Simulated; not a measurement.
The input, for the program:

```yaml
crystal:
  periodic: [false, false, false]
  atoms:
    - {symbol: Ge, position_ang: [0.000000, -0.046535, 0.044632]}
    - {symbol: H, position_ang: [0.000000, 2.630406, -4.595566]}
    - {symbol: H, position_ang: [0.000000, 0.723284, 1.379033]}
basis:
  gaussian: {orbitals: cc-pVDZ}
magnetization: {spin_polarized: false, initial_magnetization: 2}
correlation: {method: bccd, electrons: outside_noble_gas}
accuracy: high
scf: {lower_state_search: full}
output: {forces: true}
```

```sh
$ dft run in.yaml --threads 1 --pin off --events-out ev --progress --plain --max-ram 2393MiB
```

The program prints:

```
643 factors; integrals over basis functions are off by at most 4.6e-9 eV
mean field evaluation 1: about -56500.0845 eV, gradient 7.0e0 eV
mean field evaluation 2: about -56500.0898 eV, gradient 7.0e0 eV
mean field evaluation 4: about -56500.5635 eV, gradient 7.5e-1 eV
mean field evaluation 8: about -56500.5712 eV, gradient 9.7e-5 eV
mean field evaluation 16: about -56500.5566 eV, gradient 7.5e-1 eV
mean field evaluation 32: about -56500.5712 eV, gradient 6.9e-7 eV
mean field evaluation 64: about -56500.5713 eV, gradient 9.0e-3 eV
mean field evaluation 96: about -56500.5710 eV, gradient 4.9e-4 eV
mean field evaluation 128: about -56500.5710 eV, gradient 2.2e-8 eV
mean field evaluation 160: about -56500.3406 eV, gradient 5.2e0 eV
...
cycle  16  -2.32123591 eV  change   -2.4e-8 eV  update   3.2e-8
cycle  17  -2.32123592 eV  change   -1.1e-8 eV  update   2.4e-8
cycle  18  -2.32123591 eV  change    6.1e-9 eV  update   2.0e-8
cycle  19  -2.32123587 eV  change    4.5e-8 eV  update   5.6e-8
cycle  20  -2.32123588 eV  change   -1.3e-8 eV  update   2.3e-8
cycle  21  -2.32123589 eV  change   -9.0e-9 eV  update   7.3e-9
cycle  22  -2.32123589 eV  change   -4.3e-9 eV  update   3.2e-9
cycle  23  -2.32123589 eV  change   -1.4e-9 eV  update   1.5e-9
cycle  24  -2.32123589 eV  change  -2.6e-10 eV  update  7.6e-10
cycle  25  -2.32123589 eV  change  -7.4e-11 eV  update  4.6e-10
the calculation of the forces begins
Total energy: -56502.89248409 eV, -2076.4429997543 hartree
Atom 0 at     0.000000    -0.046535     0.044632 Å, force     0.000000    -0.505627    -0.877358 eV/Å
Atom 1 at     0.000000     2.630406    -4.595566 Å, force     0.000000    -0.000262     0.000456 eV/Å
Atom 2 at     0.000000     0.723284     1.379033 Å, force    -0.000000     0.505890     0.876902 eV/Å
Dipole moment:    -0.000000     0.011272     0.019225 e Å
```

Forces (eV/Å):
```
Ge   0.000 -0.506 -0.877
H    0.000  0.000  0.000
H    0.000  0.506  0.877
```

Ran on 1 thread of Arm Neoverse V1, shared host: 6.5 s wall, 0.17 GiB peak host memory.
